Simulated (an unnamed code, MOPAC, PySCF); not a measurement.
Noncovalent pair: H2O (SMILES O) (first 3 atoms) with C2H4 (SMILES C=C); geometry from B3LYP-D3(BJ)/def2-TZVP, rigid monomers moved along the line of their centres of mass till H3···C5 is 4.41 Å.
(charge 0, multiplicity 1):
```xyz
9

O      0.1368     0.0734    -0.5066
H     -0.6768     0.5221    -0.7576
H      0.1165     0.0402     0.4589
C     -0.3693    -0.6427     4.7923
C      0.2590     0.5247     4.8425
H     -1.4488    -0.7116     4.8541
H      0.1705    -1.5765     4.6913
H      1.3386     0.5939     4.7847
H     -0.2811     1.4580     4.9473
```

Interaction energies are E(AB) − E(A) − E(B) at the monomers' geometry in the complex; basis-set methods are counterpoise corrected. Rows marked so take none.

Frozen-core correlation. CBS(a, b) extrapolates the correlation energy as X⁻³ and adds the Hartree–Fock energy of set b. Rows in 6-311+G**, 6-31G* carry no dispersion term and start afresh at each structure (6-31G* with six Cartesian d functions). MP2/6-31G* freezes PySCF's default core. The state that PM7 reach isn't checked; PM7 holds dispersion and hydrogen-bond terms.

Programs: the unnamed code with Gaussian orbitals; MOPAC for PM7 (differences of heats of formation); PySCF for 6-311+G** rows, 6-31G* rows, the dispersion terms. Values without a source in brackets are computed.

```tsv
level	interaction energy (meV)
PM7	-14.4
PBE/def2-TZVPPD	-17.7
PBE-D4/def2-TZVPPD	-19.9
B3LYP/6-311+G** (no counterpoise)	-17.5
B3LYP/def2-TZVPPD	-14.0
B3LYP-D3(BJ)/def2-TZVPPD	-19.2
PBE0-D4/def2-TZVPPD	-20.5
MP2/6-31G*	[?]
MP2/CBS(aug-cc-pVDZ, aug-cc-pVTZ) + ΔCCSD(T)/aug-cc-pVDZ	-19.7
```

Problem. Complete the blanks.

Solution. 
- MP2/6-31G*, interaction energy (meV): -16.7
